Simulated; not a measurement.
How the cohesive energy of rock-salt SrSe moves with the method

No measured value is used here.

| level (code) | value (eV/atom) | cell (Å³/atom) |
|---|---|---|
| LDA | (withheld) | 28.68 |
| PBE | (withheld) | 31.18 |
| PBEsol | 4.49 | 29.73 |
| r²SCAN | 4.54 | 30.86 |
| HSE06 | 4.24 | 30.82 |
| PBE0 | 4.25 | 30.80 |

### Question
Complete the blanks.

### Answer

- LDA, value (eV/atom): 4.83
- PBE, value (eV/atom): 4.19

Each level is taken at its own relaxed cell. Cutoffs and k meshes differ between the levels. The program's density-functional and Hartree–Fock values are scalar-relativistic unless marked +SOC, with PAW data made under PBE.
